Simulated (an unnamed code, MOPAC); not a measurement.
Process, species as SMILES: S(C)C -> S(C)[CH2] + H atom (the C-H bond breaks)

Wanted: bond dissociation energy (enthalpy at 298 K), in kcal/mol. Conventions: frozen cores in correlated levels; no spin-orbit coupling; no dispersion term unless named; open shells spin-unrestricted; non-relativistic. Basis-set limits of correlation are two-point, X^-3; Hartree-Fock from the larger set. [CCSD(T)-MP2]/basis is that difference in the basis named. First-principles rows: single points at B3LYP-D3(BJ) geometries (unnamed code), with unscaled harmonic terms from B3LYP/6-31G* at its own minima. Semi-empirical rows: MOPAC heats of formation at their own minima for 298 K.

```
species  coefficient  E at HF/3-21G (unnamed code), Eh  E at PBE/def2-TZVPD (unnamed code), Eh  H(298 K) - E, kcal/mol  heat of formation at MNDO (MOPAC), kcal/mol
-------  -----------  --------------------------  --------------------------------  ----------------------  -------------------------------------------
CSC               -1                  -474.34448                        -477.76555                   51.55                                       -17.09
[CH2]SC           +1                  -473.71011                        -477.11366                   42.70                                         9.66
H atom            +1                    -0.49620                          -0.49962                    1.48                                        52.10
```

Coupled cluster (unnamed code) is a level with limits of its own, used here on species with T1 under 0.025 (0.045 for open shells) and stable references: RI-MP2/CBS(cc-pV(T+d)Z,cc-pV(Q+d)Z)+[CCSD(T)-MP2]/cc-pV(T+d)Z. Value to compare with, RI-MP2/CBS(cc-pV(T+d)Z,cc-pV(Q+d)Z)+[CCSD(T)-MP2]/cc-pV(T+d)Z (unnamed code): 94.5 kcal/mol. 1 Eh = 627.5095 kcal/mol.

Work the quantity out at each level, and compare with RI-MP2/CBS(cc-pV(T+d)Z,cc-pV(Q+d)Z)+[CCSD(T)-MP2]/cc-pV(T+d)Z (unnamed code).


- HF/3-21G: the sum of coefficient times E is 0.13817 Eh, or 86.70 kcal/mol; the thermal terms add -7.37. Result: 79.3 kcal/mol. Its difference against RI-MP2/CBS(cc-pV(T+d)Z,cc-pV(Q+d)Z)+[CCSD(T)-MP2]/cc-pV(T+d)Z (unnamed code) is -15.2 kcal/mol.
- PBE/def2-TZVPD: the sum of coefficient times E is 0.15227 Eh, or 95.55 kcal/mol; the thermal terms add -7.37. Result: 88.2 kcal/mol. Its difference against RI-MP2/CBS(cc-pV(T+d)Z,cc-pV(Q+d)Z)+[CCSD(T)-MP2]/cc-pV(T+d)Z (unnamed code) is -6.3 kcal/mol.
- MNDO: the sum of coefficient times heat of formation is 78.85 kcal/mol; it needs no thermal term. Its difference against RI-MP2/CBS(cc-pV(T+d)Z,cc-pV(Q+d)Z)+[CCSD(T)-MP2]/cc-pV(T+d)Z (unnamed code) is -15.7 kcal/mol.
